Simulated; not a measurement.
# triplet C5H7N at 5 levels

We compute a comparison of 5 runs (UHF/STO-3G, UHF/3-21G, UHF/cc-pVDZ, U-revPBE/cc-pVDZ, UCCSD(T)/cc-pVDZ) of triplet C5H7N. 

The calculation is run with an electronic-structure code.

24 further runs of the same task are left out: 24 set aside as unsound or not needed. Runs told in other sessions of the task aren't counted.

## Step 1: Starting point

C5H7N has 13 atoms, charge 0, and is taken as a triplet. SMILES of the parent species: `Cc1cc[nH]c1`. The coordinates come from a PBE0-D4/def2-TZVP relaxation. That shape belongs to the parent species and isn't relaxed for this state.

Bond lengths: C1–C2 1.490 Å, C2–C3 1.421 Å, C3–C4 1.371 Å, C4–N5 1.361 Å, C2–C6 1.373 Å, N5–C6 1.366 Å, C1–H7 1.094 Å, C1–H8 1.094 Å, C1–H9 1.092 Å, C3–H10 1.080 Å, C4–H11 1.078 Å, N5–H12 1.003 Å, C6–H13 1.079 Å. Some angles: C1–C2–C3 126.9°, C1–C2–C6 126.6°, C3–C2–C6 106.5°, C2–C3–C4 107.8°, C3–C4–N5 107.7°, C4–N5–C6 109.7°, C2–C6–N5 108.3°, C2–C1–H7 111.6°, C2–C1–H8 111.6°, C2–C1–H9 111.1°.

## Step 2: The energy at UHF/STO-3G (run 1)

The input, in.yaml:

```yaml
crystal:
  periodic: [false, false, false]
  atoms:
    - {symbol: C, position_ang: [-0.454960, -0.682720, 1.762210]}
    - {symbol: C, position_ang: [-0.106710, -0.158560, 0.411770]}
    - {symbol: C, position_ang: [0.548260, -0.862120, -0.634670]}
    - {symbol: C, position_ang: [0.671020, -0.009580, -1.700840]}
    - {symbol: N, position_ang: [0.117470, 1.181760, -1.343300]}
    - {symbol: C, position_ang: [-0.357450, 1.103910, -0.065170]}
    - {symbol: H, position_ang: [0.435410, -1.003690, 2.310490]}
    - {symbol: H, position_ang: [-1.123260, -1.546220, 1.697970]}
    - {symbol: H, position_ang: [-0.956020, 0.079100, 2.362490]}
    - {symbol: H, position_ang: [0.891120, -1.885340, -0.603750]}
    - {symbol: H, position_ang: [1.105180, -0.156940, -2.676610]}
    - {symbol: H, position_ang: [0.065780, 1.993740, -1.929300]}
    - {symbol: H, position_ang: [-0.835840, 1.946680, 0.408690]}
basis:
  gaussian: {orbitals: STO-3G}
magnetization: {spin_polarized: true, initial_magnetization: 2}
hamiltonian: {xc: hf}
accuracy: high
output: {orbitals: {seedname: orbitals}}
```

Launch:

```bash
dft run in.yaml --threads 1 --pin off --max-ram 3480MiB --events-out events.jsonl --progress --plain --runs-dir runs
```

The program printed:

```text
Warning: RAYON_NUM_THREADS=1 ignored (pool sized by the plan → 1); use --threads N
Functional definition: HF
  name "HF"
  exchange = exact_x
  correlation = 0
820 factors; integrals over basis functions are off by at most 2.0e-9 eV
mean field evaluation 1: about -6655.3021 eV, gradient 1.3e1 eV
mean field evaluation 2: about -6655.6468 eV, gradient 1.3e1 eV
mean field evaluation 4: about -6657.3209 eV, gradient 2.3e0 eV
mean field evaluation 8: about -6657.3741 eV, gradient 5.0e-1 eV
mean field evaluation 16: about -6657.9783 eV, gradient 2.5e-4 eV
mean field evaluation 32: about -6656.5651 eV, gradient 5.6e-1 eV
mean field evaluation 64: about -6657.3663 eV, gradient 4.8e-4 eV
mean field -6657.97828887 eV, -244.6761891761 hartree, gradient 2.8e-8 eV, S^2 2.326870; 4 other end points of the search recorded, 0 dependent functions left out
reference -6657.97828887 eV, -244.6761891761 hartree; 23, 21 occupied and 14, 16 virtual orbitals, 820 factors
Total energy: -6657.97828887 eV, -244.6761891761 hartree
```

Wall time 1.2 s (1 thread of Arm Neoverse V2, shared host); peak memory 0.099 GiB.

## Step 3: The energy at UHF/3-21G (run 2)

The input, molecule.yaml:

```yaml
crystal:
  periodic: [false, false, false]
  atoms:
    - {symbol: C, position_ang: [-0.454960, -0.682720, 1.762210]}
    - {symbol: C, position_ang: [-0.106710, -0.158560, 0.411770]}
    - {symbol: C, position_ang: [0.548260, -0.862120, -0.634670]}
    - {symbol: C, position_ang: [0.671020, -0.009580, -1.700840]}
    - {symbol: N, position_ang: [0.117470, 1.181760, -1.343300]}
    - {symbol: C, position_ang: [-0.357450, 1.103910, -0.065170]}
    - {symbol: H, position_ang: [0.435410, -1.003690, 2.310490]}
    - {symbol: H, position_ang: [-1.123260, -1.546220, 1.697970]}
    - {symbol: H, position_ang: [-0.956020, 0.079100, 2.362490]}
    - {symbol: H, position_ang: [0.891120, -1.885340, -0.603750]}
    - {symbol: H, position_ang: [1.105180, -0.156940, -2.676610]}
    - {symbol: H, position_ang: [0.065780, 1.993740, -1.929300]}
    - {symbol: H, position_ang: [-0.835840, 1.946680, 0.408690]}
basis:
  gaussian: {orbitals: 3-21G.json}
magnetization: {spin_polarized: true, initial_magnetization: 2}
hamiltonian: {xc: hf}
accuracy: high
output: {orbitals: {seedname: orbitals}}
```

The basis set 3-21G is read from a file made from the Basis Set Exchange's data (not shown).

Launch:

```bash
dft run molecule.yaml --threads 1 --pin off --max-ram 3480MiB --events-out events.jsonl --progress --plain --runs-dir runs
```

The program printed:

```text
Warning: RAYON_NUM_THREADS=1 ignored (pool sized by the plan → 1); use --threads N
Functional definition: HF
  name "HF"
  exchange = exact_x
  correlation = 0
1722 factors; integrals over basis functions are off by at most 3.0e-9 eV
mean field evaluation 1: about -6699.1738 eV, gradient 2.0e1 eV
mean field evaluation 2: about -6699.8231 eV, gradient 2.0e1 eV
mean field evaluation 4: about -6702.5225 eV, gradient 2.9e0 eV
mean field evaluation 8: about -6702.6466 eV, gradient 5.0e-1 eV
mean field evaluation 16: about -6702.8940 eV, gradient 2.6e-3 eV
mean field -6702.89399210 eV, -246.3268108251 hartree, gradient 6.7e-8 eV, S^2 2.233251; 0 other end points of the search recorded, 0 dependent functions left out
reference -6702.89399210 eV, -246.3268108251 hartree; 23, 21 occupied and 45, 47 virtual orbitals, 1722 factors
Total energy: -6702.89399210 eV, -246.3268108251 hartree
```

Wall time 2 s (1 thread of Arm Neoverse V2, shared host); peak memory 0.22 GiB.

Run 3 isn't shown in full; the table further down has it.

## Step 4: A single-point energy at U-revPBE/cc-pVDZ (run 4)

The input, input.yaml:

```yaml
crystal:
  periodic: [false, false, false]
  atoms:
    - symbol: C
      position_ang: [-0.454960, -0.682720, 1.762210]
    - symbol: C
      position_ang: [-0.106710, -0.158560, 0.411770]
    - symbol: C
      position_ang: [0.548260, -0.862120, -0.634670]
    - symbol: C
      position_ang: [0.671020, -0.009580, -1.700840]
    - symbol: "N"
      position_ang: [0.117470, 1.181760, -1.343300]
    - symbol: C
      position_ang: [-0.357450, 1.103910, -0.065170]
    - symbol: H
      position_ang: [0.435410, -1.003690, 2.310490]
    - symbol: H
      position_ang: [-1.123260, -1.546220, 1.697970]
    - symbol: H
      position_ang: [-0.956020, 0.079100, 2.362490]
    - symbol: H
      position_ang: [0.891120, -1.885340, -0.603750]
    - symbol: H
      position_ang: [1.105180, -0.156940, -2.676610]
    - symbol: H
      position_ang: [0.065780, 1.993740, -1.929300]
    - symbol: H
      position_ang: [-0.835840, 1.946680, 0.408690]
basis:
  gaussian: {orbitals: cc-pVDZ}
magnetization: {spin_polarized: true, initial_magnetization: 2}
hamiltonian: {xc: {name: revPBE}}
accuracy: high
output: {orbitals: {seedname: orbitals}}
```

Launch:

```bash
dft run input.yaml --threads 1 --pin off --max-ram 3480MiB --events-out events.jsonl --progress --plain --runs-dir runs
```

The program printed:

```text
Warning: RAYON_NUM_THREADS=1 ignored (pool sized by the plan → 1); use --threads N
Functional definition: revPBE
  name "revPBE"
  parameter kappa = 1.245
  parameter beta = 0.06672455060314922
  exchange = pbe_x(kappa = kappa, mu = beta*pi^2/3)
  correlation = pbe_c(beta = beta)
2903 factors; integrals over basis functions are off by at most 6.5e-9 eV
mean field evaluation 1: about -6771.1544 eV, gradient 4.7e1 eV
mean field evaluation 2: about -6749.6272 eV, gradient 7.8e1 eV
mean field evaluation 4: about -6780.1070 eV, gradient 2.1e1 eV
mean field evaluation 8: about -6782.7889 eV, gradient 2.5e-1 eV
mean field evaluation 16: about -6782.7862 eV, gradient 8.0e-3 eV
mean field evaluation 32: about -6782.7862 eV, gradient 9.6e-8 eV
mean field -6782.78617765 eV, -249.2627944910 hartree, gradient 9.6e-8 eV, S^2 2.005402; 6 other end points of the search recorded, 0 dependent functions left out
reference -6782.78618230 eV, -249.2627946620 hartree; 23, 21 occupied and 96, 98 virtual orbitals, 2903 factors
Total energy: -6782.78618230 eV, -249.2627946620 hartree
```

Wall time 25 s (1 thread of Arm Neoverse V2, shared host); peak memory 0.53 GiB.

## Step 5: A single-point energy at UCCSD(T)/cc-pVDZ (run 5)

The input, input.yaml:

```yaml
crystal:
  periodic: [false, false, false]
  atoms:
    - {symbol: C, position_ang: [-0.454960, -0.682720, 1.762210]}
    - {symbol: C, position_ang: [-0.106710, -0.158560, 0.411770]}
    - {symbol: C, position_ang: [0.548260, -0.862120, -0.634670]}
    - {symbol: C, position_ang: [0.671020, -0.009580, -1.700840]}
    - {symbol: N, position_ang: [0.117470, 1.181760, -1.343300]}
    - {symbol: C, position_ang: [-0.357450, 1.103910, -0.065170]}
    - {symbol: H, position_ang: [0.435410, -1.003690, 2.310490]}
    - {symbol: H, position_ang: [-1.123260, -1.546220, 1.697970]}
    - {symbol: H, position_ang: [-0.956020, 0.079100, 2.362490]}
    - {symbol: H, position_ang: [0.891120, -1.885340, -0.603750]}
    - {symbol: H, position_ang: [1.105180, -0.156940, -2.676610]}
    - {symbol: H, position_ang: [0.065780, 1.993740, -1.929300]}
    - {symbol: H, position_ang: [-0.835840, 1.946680, 0.408690]}
basis:
  gaussian: {orbitals: cc-pVDZ}
magnetization: {spin_polarized: true, initial_magnetization: 2}
correlation: {method: ccsd_t, frozen_orbitals: {C: 1, H: 0, "N": 1}}
accuracy: high
scf: {omitted_lower_state_checks: [cluster_reference, increment]}
```

Launch:

```bash
dft run input.yaml --threads 1 --pin off --max-ram 3480MiB --events-out events.jsonl --progress --plain --runs-dir runs
```

The program printed:

```text
Warning: RAYON_NUM_THREADS=1 ignored (pool sized by the plan → 1); use --threads N
[... 12 lines left out ...]
6 core orbitals not correlated: weight in the atoms' cores, before any rotation towards them, 1.000 or more for the frozen orbitals, at most 0.000 for the correlated occupied ones
[... 37 lines left out ...]
Total energy: -6764.94322883 eV, -248.6070782163 hartree
Checks for a lower state left out: cluster_reference, increment
```

It took 6.9 min on 1 thread of Arm Neoverse V2, shared host; peak memory 3.1 GiB.

## Step 6: The series

| run | level | frozen core orbitals | energy (Eh) | HOMO energy (eV) | LUMO energy (eV) | ⟨S²⟩ | wall time |
| --- | --- | --- | --- | --- | --- | --- | --- |
| 1 | UHF/STO-3G | – | -244.676189 | -2.55 | 5.43 | 2.327 | 1.2 s |
| 2 | UHF/3-21G | – | -246.326811 | -4.02 | 2.17 | 2.233 | 2 s |
| 3 | UHF/cc-pVDZ | – | -247.734188 | -4.07 | 2.06 | 2.220 | 9.9 s |
| 4 | U-revPBE/cc-pVDZ | – | -249.262795 | 0.01 | – | 2.005 | 25 s |
| 5 | UCCSD(T)/cc-pVDZ | 6 | -248.607078 | – | – | 2.220 | 6.9 min |

## Step 7: Outcome

| quantity | value |
| --- | --- |
| run 5: total energy | -248.60708 Eh |
| run 5: correlation energy (6 core orbitals frozen) | -872.9 mEh |
| run 5: (T) correction | -30.10 mEh |
| run 5: ⟨S²⟩ of the reference determinant | 2.220 |
| run 5: T1 diagnostic | 0.034 |

In run 1 the basis is minimal, so the values are rough. Spin contamination of the reference: run 1 ⟨S²⟩ = 2.33, run 2 ⟨S²⟩ = 2.23, run 3 ⟨S²⟩ = 2.22, run 5 ⟨S²⟩ = 2.22. All runs together took 7.5 min, the longest 6.9 min.
